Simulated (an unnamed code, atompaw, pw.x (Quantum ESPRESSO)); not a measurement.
**boron (B): does the PAW (atompaw) potential hold in the solid?**

boron, PAW, made with atompaw 4.2.0.5 (PBE, scalar-relativistic). Core [He], reference 2s2 2p1. Waves: 2s (bound): rc 2.68 bohr; 2s channel at 4.15 Ry: rc 2.68 bohr; 2p (bound): rc 2.68 bohr; 2p channel at 3 Ry: rc 2.68 bohr; 3d channel at 0.25 Ry: rc 2.68 bohr; 3d channel at 0.7 Ry: rc 2.68 bohr. Local part: bessel scheme, radius 2.64 bohr. Core correction: smooth core density matched at 2.32 bohr. Augmentation charge: sinc compensation charge, radius 2.32 bohr; PAW radius 2.68 bohr; waves and projectors: custom rrkj vanderbiltortho.

Atomic tests: cutoffs needed: 8 Ry and 10 Ry (the cutoffs (Ry, on a coarse ladder) from which the occupation-weighted sum of valence levels, in a spherical-Bessel basis at the reference potential, stays within 10 and 1 mRy of its value at 400 Ry); ghost test: no extra level below or beside the all-electron valence levels (s, p, d, f tested) (spherical-Bessel basis up to 400 Ry, 20 bohr box); lowest eigenvalue of the overlap operator: 0.69 (s channel).

Crystal test: bcc B in pw.x 7.5, no spin, 18³ k-points, Fermi–Dirac smearing 0.01 Ry, cutoffs 40/400 Ry. The reference is all-electron LAPW (unnamed code) with the same functional, mesh and smearing; V0 and B0 come from Birch–Murnaghan fits to the pressures at five volumes. Errors are pseudo minus all-electron; Δ is the rms difference of the E(V) curves that follow from these fits, minima aligned, over ±6 % about the mean V0. Mesh and smearing are coarse, so the numbers serve the comparison and aren't converged zero-temperature values; the lattice is a test structure that the element need not adopt.

```csv
V (Å³/atom),P all-electron (GPa),P pseudo (GPa)
5.869,11.78,70.28
6.024,4.93,59.80
6.178,-1.02,50.52
6.332,-6.17,42.32
6.487,-10.61,35.05
```

All-electron: a0 = 2.308 Å (V0 = 6.15 Å³/atom), B0 = 225.7 GPa.

Pseudopotential: mean pressure error (GPa): +51.82. The pressure does not cross zero within the volumes sampled, so no fit is given. The largest radius (2.68 bohr) exceeds half the bond length (1.89 bohr), so the spheres overlap, which is one possible source of error among others. This is a poor potential for the solid.

Task: At the middle volume, how do free energy and pressure move when the wave cutoff is lowered (ecutrho held at 400 Ry)?

Result:

```
cutoff (Ry)  shift of F (meV/atom)  shift of P (GPa)
         18                  +12.1             -0.55
         24                   +2.3             -0.03
         32                   +0.9             -0.13
```

Input at the middle volume:

```
&control
  calculation='scf', prefix='x', pseudo_dir='./', outdir='./tmp', tstress=.true., disk_io='none'
/
&system
  ibrav=0, nat=1, ntyp=1, ecutwfc=40, ecutrho=400, nbnd=8,
  occupations='smearing', smearing='fd', degauss=0.01
/
&electrons
  conv_thr=1e-09, mixing_beta=0.4, electron_maxstep=70
/
ATOMIC_SPECIES
B 1.0 B.UPF
CELL_PARAMETERS angstrom
  -1.15592406 1.15592406 1.15592406
  1.15592406 -1.15592406 1.15592406
  1.15592406 1.15592406 -1.15592406
ATOMIC_POSITIONS crystal
B 0.0000 0.0000 0.0000
K_POINTS automatic
18 18 18 0 0 0
```

```bash
pw.x < B.scf.in > B.scf.out
```

Lines of the output:

```
Message from routine setup:
     using ibrav=0 with symmetry is DISCOURAGED, use correct ibrav instead
     lattice parameter (alat)  =       3.7835  a.u.
     unit-cell volume          =      41.6912 (a.u.)^3
     number of electrons       =         3.00
     number of Kohn-Sham states=            8
     kinetic-energy cutoff     =      40.0000  Ry
     charge density cutoff     =     400.0000  Ry
     scf convergence threshold =      1.0E-09
     Exchange-correlation= SLA PW PBX PBC
     number of k points=   195  Fermi-Dirac smearing, width (Ry)=  0.0100
     iteration #  1     ecut=    40.00 Ry     beta= 0.40
     total energy              =     -11.25496726 Ry
     estimated scf accuracy    <       0.00443334 Ry
     iteration #  2     ecut=    40.00 Ry     beta= 0.40
     total energy              =     -11.24950678 Ry
     estimated scf accuracy    <       0.00147485 Ry
     iteration #  3     ecut=    40.00 Ry     beta= 0.40
     total energy              =     -11.24963641 Ry
     estimated scf accuracy    <       0.00000202 Ry
     iteration #  4     ecut=    40.00 Ry     beta= 0.40
     total energy              =     -11.24963753 Ry
     estimated scf accuracy    <       0.00000046 Ry
     iteration #  5     ecut=    40.00 Ry     beta= 0.40
     total energy              =     -11.24963754 Ry
     estimated scf accuracy    <          1.4E-09 Ry
     iteration #  6     ecut=    40.00 Ry     beta= 0.40
     total energy              =     -11.24963754 Ry
     estimated scf accuracy    <          1.4E-09 Ry
     iteration #  7     ecut=    40.00 Ry     beta= 0.40
     the Fermi energy is    13.8675 ev
!    total energy              =     -11.24963754 Ry
     estimated scf accuracy    <          3.0E-11 Ry
     smearing contrib. (-TS)   =      -0.00100416 Ry
     The total energy is F=E-TS. E is the sum of the following terms:
     one-electron contribution =       4.32078552 Ry
     hartree contribution      =       0.01745105 Ry
     xc contribution           =      -2.16193125 Ry
     ewald contribution        =      -7.49711649 Ry
     one-center paw contrib.   =      -5.92782220 Ry
     convergence has been achieved in   7 iterations
          total   stress  (Ry/bohr**3)                   (kbar)     P=      505.21
     Message from routine punch:
     Nothing written, as per user request (disk_io='none')
```

The run at the middle volume (195 k-points, 7 iterations) took about 3.2 s on one core of a shared host (Intel(R) Xeon(R) 6975P-C, 192 threads, 378 GiB, load 35).
